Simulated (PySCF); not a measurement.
## C(OH)₃, doublet: structure and spectrum

These are results of UPBE0 in PySCF with C def2-TZVP, O def2-TZVP, H def2-TZVP; no relativity; density-fitted integrals, not measurements.

The structure is a minimum.

Coordinates in bohr (charge 0 multiplicity 2):
```
C     0.0000    0.0000    0.5737
O     2.4587    0.1577   -0.1704
O    -1.3659    2.0504   -0.1704
O    -1.0928   -2.2082   -0.1704
H     3.3179   -1.3293    0.4269
H    -0.5077    3.5380    0.4269
H    -2.8101   -2.2087    0.4269
```

```json
{
  "Point group": "C3",
  "Bond lengths": "C–O 1.362 Å (×3), O–H 0.962 Å (×3)",
  "Bond angles": "C–O–H 107.8° (×3), O–C–O 112.0° (×3)",
  "Lowest empty level (β)": "-0.40 eV",
  "Heat capacity Cp at 298.15 K": "73.9 J/(mol K)",
  "Entropy at 298.15 K and 1 bar (electronic part: spin only)": "283.8 J/(mol K)",
  "Principal polarisabilities": "20.8, 29.0, 29.0 bohr³",
  "Enthalpy at 298.15 K above 0 K": "15.17 kJ/mol",
  "Rotational symmetry number": "3",
  "Highest occupied level (α)": "-5.05 eV",
  "Atomisation energy without zero-point energy": "2618 kJ/mol",
  "Principal quadrupole moments (Buckingham, traceless) about the centre of mass": "-5.19, 2.59, 2.59 D Å",
  "Spin squared ⟨S²⟩": "0.753",
  "Rotational constants": "0.3524, 0.3524, 0.1825 cm⁻¹",
  "Dipole moment": "1.47 D",
  "Zero-point energy": "128.2 kJ/mol"
}
```

Harmonic modes (masses in u: C 12.000, O 15.995, H 1.008):
```
symmetry  ω (cm⁻¹)  IR (km/mol, summed over degenerate members)
       e       256                                          112
       a       335                                          273
       e       508                                         11.0
       a       687                                          6.4
       a      1007                                          2.6
       e      1114                                          466
       a      1247                                         39.4
       e      1404                                          422
       e      3862                                          224
       a      3865                                          8.9
```

In C3 the vibrations span 5e + 5a.

Charges (e):
```json
{"atom": "C1", "Mulliken": "0.17", "Löwdin": "-0.68", "polar tensor": "1.11", "spin (Mulliken)": "0.84", "Mayer order to C1": "–"}
{"atom": "O2,3,4", "Mulliken": "-0.39", "Löwdin": "0.04", "polar tensor": "-0.67", "spin (Mulliken)": "0.06", "Mayer order to C1": "1.10"}
{"atom": "H5,6,7", "Mulliken": "0.33", "Löwdin": "0.19", "polar tensor": "0.30", "spin (Mulliken)": "0.00", "Mayer order to C1": "0.02"}
```
Other Mayer orders above 0.3: O–H 0.87 (×3).

Mulliken populations on C1: s 3.30, p 2.26, d 0.24, f 0.03.

Outer orbital energies (eV). α occupied: -15.97, -13.88, -11.76, -11.76, -10.58, -9.81, -9.81, -5.05; empty: 0.98, 1.81, 1.81, 5.67. β occupied: -15.83, -15.83, -12.69, -11.53, -11.53, -10.36, -9.38, -9.38; empty: -0.40, 1.22, 1.86, 1.86.

This need not be the most stable arrangement of these atoms.

The final relaxation and frequency run took 100 s on 4 threads of a shared Arm Neoverse V1 host, with 142 basis functions and 14 gradients; the process peaked at 2.2 GiB. Launch command: `OMP_NUM_THREADS=4 python axn.py task.json out`.
